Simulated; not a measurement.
The input, for the program:

```yaml
crystal:
  periodic: [false, false, false]
  atoms:
    - {symbol: B, position_ang: [-0.010771, -0.558955, 1.903025]}
    - {symbol: Si, position_ang: [-0.011604, 0.407544, 0.022053]}
    - {symbol: N, position_ang: [0.036360, -0.326237, -1.353268]}
    - {symbol: H, position_ang: [-0.066417, -0.827143, -2.220540]}
basis:
  gaussian: {orbitals: STO-3G}
magnetization: {spin_polarized: false, initial_magnetization: 1}
correlation: {method: fic_mrcisd_q, electrons: all, diis_vectors: 12}
```

```sh
$ dft run in.yaml --threads 1 --pin off --events-out ev --progress --plain --max-ram 2393MiB
```

Q: What does the program do with this input?

A: Refused. The settings were drawn as a stress test.
```
Error: "diis_vectors" apply only to coupled cluster; leave them out
```

Time and hardware: the CCSD(T)/STO-3G run behind this (4 atoms in its input) lasted 0.03 s of wall time on one thread of Intel Xeon 6975P-C. The host was shared, so the time is rough. The program was a development build.
